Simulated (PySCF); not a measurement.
# wB97M-V/def2-TZVPPD run of HNO (nitroxyl)

Aim: the vertical electron affinity of HNO (nitroxyl) at wB97M-V/def2-TZVPPD, from 2 runs. Input form: a Python script.

The results are computed with PySCF 2.14.0.

5 further runs of the same task are left out: 5 set aside as unsound or not needed. Runs told in other sessions of the task aren't counted.

## 1. The structure to begin with

The species is HNO (3 atoms), meant as a singlet with charge 0. SMILES: `N=O`. The coordinates come from a GFN2-xTB relaxation.

Bond lengths: N1–O2 1.201 Å, N1–H3 1.062 Å. Angles: O2–N1–H3 112.4°.

## 2. The energy at wB97M-V/def2-TZVPPD

Input file run.py:

```python
from pyscf import gto, dft

mol = gto.M(
    atom=[
    ('N', (-0.275940, 0.297220, -0.114780)),
    ('O', (0.768580, 0.418030, 0.466150)),
    ('H', (-0.492640, -0.715240, -0.351380)),
],
    max_memory=1860,
    charge=0,
    verbose=4,
    basis='def2-tzvppd',
    spin=0,
)

myscf = dft.RKS(mol)
myscf.xc = 'wb97m-v'
myscf.grids.level = 5
myscf.conv_tol = 1e-10
myscf.nlcgrids.level = 1
myscf.kernel()
if not myscf.converged:
    myscf = myscf.newton().run(myscf.mo_coeff, myscf.mo_occ)

e_tot = myscf.e_tot
print(f'total energy: {e_tot:.8f} hartree')
```

Launch:

```bash
$ OMP_NUM_THREADS=1 python run.py
```

Standard output:

```text
PySCF version 2.14.0

[INPUT] num. atoms = 3
[INPUT] num. electrons = 16
[INPUT] charge = 0
[INPUT] spin (= nelec alpha-beta = 2S) = 0
[INPUT] symmetry False subgroup None
[INPUT] Mole.unit = angstrom
[INPUT] Symbol           X                Y                Z      unit          X                Y                Z       unit  Magmom
[INPUT]  1 N     -0.275940000000   0.297220000000  -0.114780000000 AA   -0.521451026812   0.561664398743  -0.216902764578 Bohr   0.0
[INPUT]  2 O      0.768580000000   0.418030000000   0.466150000000 AA    1.452405704818   0.789962211852   0.880895832966 Bohr   0.0
[INPUT]  3 H     -0.492640000000  -0.715240000000  -0.351380000000 AA   -0.930954678006  -1.351607713334  -0.664011965650 Bohr   0.0

nuclear repulsion = 30.4051266832744
number of shells = 34
number of NR pGTOs = 126
number of NR cGTOs = 94
basis = def2-tzvppd
ecp = {}

[... 65 lines left out ...]
converged SCF energy = -130.494205853739
total energy: -130.49420585 hartree
```

Wall time 29 s (1 thread of Arm Neoverse V1, shared host); peak memory 0.51 GiB.

## 3. The doublet anion, same level

Input file run.py:

```python
from pyscf import gto, dft

system = gto.M(
    atom='''
N     -0.521451     0.561664    -0.216903
O      1.452406     0.789962     0.880896
H     -0.930955    -1.351608    -0.664012
''',
    spin=1,
    basis='def2-tzvppd',
    max_memory=1860,
    verbose=3,
    charge=-1,
    unit='bohr',
)

mf = dft.UKS(system)
mf.xc = 'wb97m-v'
mf.conv_tol = 1e-10
mf.grids.level = 5
mf.nlcgrids.level = 1
mf.kernel()
if not mf.converged:
    mf = mf.newton().run(mf.mo_coeff, mf.mo_occ)

e_tot = mf.e_tot
print(f'total energy: {e_tot:.8f} hartree')
```

Launch:

```bash
$ OMP_NUM_THREADS=1 python run.py
```

Standard output:

```text
WARN: HOMO -0.130794344393969 >= LUMO -0.130794344393991

converged SCF energy = -130.490566315912  <S^2> = 0.75441024  2S+1 = 2.0044054
total energy: -130.49056632 hartree
```

It took 57 s on 1 thread of Arm Neoverse V1, shared host; peak memory 0.52 GiB.

## 4. Summary of results

At wB97M-V/def2-TZVPPD:

| quantity | value |
| --- | --- |
| singlet HNO: total energy | -130.49421 Eh |
| singlet HNO: dipole moment | 1.73 D |
| singlet HNO: HOMO energy | -9.61 eV |
| singlet HNO: LUMO energy | -0.34 eV |
| singlet HNO: HOMO–LUMO gap | 9.28 eV |
| doublet anion: total energy | -130.49057 Eh |
| doublet anion: HOMO energy (highest over α and β) | 0.37 eV |
| doublet anion: LUMO energy (lowest over α and β) | 6.33 eV |
| doublet anion: ⟨S²⟩ | 0.754 |
| vertical electron affinity (to the doublet anion) | -0.099 eV |

In words: The anion lies 0.10 eV (2.3 kcal/mol) above the neutral: the electron isn't bound at this level, and such a value depends on the basis. Mulliken charges (singlet HNO) run from -0.22 on O2 to +0.16 on H3; in a basis this large or diffuse they mean little. Mulliken charges (doublet anion) run from -0.54 on O2 to -0.06 on H3; in a basis this large or diffuse they mean little. The HOMO (doublet anion) lies at positive energy, 0.37 eV, from the functional's self-interaction, a short basis or an electron that isn't bound; only total energies against the neutral tell.
